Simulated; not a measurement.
Input for the program: U-CCSD(T)/cc-pVTZ on O2, 2S+1 = 3, a point of a bond scan (R = 1.445 Å).

Input:
```yaml
crystal:
  periodic: [false, false, false]
  atoms:
    - {symbol: O, position_ang: [-0.00000000, -0.00000000, -0.60212117]}
    - {symbol: O, position_ang: [0.00000000, 0.00000000, 0.84296964]}
basis:
  gaussian:
    orbitals: cc-pVTZ
magnetization: {spin_polarized: true, initial_magnetization: 2}
correlation: {method: ccsd_t, electrons: outside_noble_gas}
scf: {omitted_lower_state_checks: [cluster_reference]}
```

Program output:

```
Functional definition: HF
[...]
these checks for a lower state are left out or cut short: cluster_reference
integrals: 0.04 GiB planned
371 factors; integrals over basis functions are off by at most 1.0e-3 eV
mean field: 0.09 GiB planned
mean field evaluation 1: about -4069.5839 eV, gradient 1.3e1 eV
mean field evaluation 2: about -4069.5963 eV, gradient 1.3e1 eV
mean field evaluation 4: about -4070.3383 eV, gradient 1.7e0 eV
mean field evaluation 8: about -4070.3647 eV, gradient 1.5e-4 eV
mean field evaluation 16: about -4070.3647 eV, gradient 1.7e-5 eV
mean field evaluation 32: about -4071.1777 eV, gradient 3.1e-5 eV
mean field evaluation 64: about -4068.5440 eV, gradient 1.3e1 eV
mean field -4071.17773543 eV, -149.6130222338 hartree, gradient 2.2e-6 eV, S^2 2.021712; 10 other end points of the search recorded, 0 dependent functions left out
2 core orbitals not correlated
reference -4071.17773543 eV, -149.6130222338 hartree; 7, 5 occupied and 51, 53 virtual orbitals, 371 factors
second order -10.93476749 eV of doubles, -0.00000000 eV of singles
coupled cluster: 0.15 GiB planned
cycle   1  -10.93181837 eV  change    2.9e-3 eV  update   1.3e-1
cycle   2  -11.45992204 eV  change   -5.3e-1 eV  update   5.4e-2
cycle   3  -11.75982868 eV  change   -3.0e-1 eV  update   5.9e-2
cycle   4  -11.94508189 eV  change   -1.9e-1 eV  update   4.0e-2
cycle   5  -12.11100896 eV  change   -1.7e-1 eV  update   2.0e-2
cycle   6  -12.09659922 eV  change    1.4e-2 eV  update   5.7e-3
cycle   7  -12.12786467 eV  change   -3.1e-2 eV  update   2.7e-3
cycle   8  -12.12156486 eV  change    6.3e-3 eV  update   1.1e-3
cycle   9  -12.12235484 eV  change   -7.9e-4 eV  update   3.8e-4
cycle  10  -12.12292586 eV  change   -5.7e-4 eV  update   1.2e-4
cycle  11  -12.12254859 eV  change    3.8e-4 eV  update   4.9e-5
cycle  12  -12.12262165 eV  change   -7.3e-5 eV  update   1.5e-5
cycle  13  -12.12258594 eV  change    3.6e-5 eV  update   7.0e-6
cycle  14  -12.12257941 eV  change    6.5e-6 eV  update   2.6e-6
coupled cluster: 0.15 GiB planned
perturbative correction -0.67294009 eV, -0.0247300921 hartree
WARN: the results are in doubt because among natural orbitals full CI differs from the method by -0.083 eV
Total energy: -4083.97325493 eV, -150.0832489022 hartree
In doubt: among natural orbitals full CI differs from the method by -0.083 eV
Checks for a lower state left out: cluster_reference
```

The run converged.

Warnings raised: large difference.

Cost: very roughly 4 core-seconds.
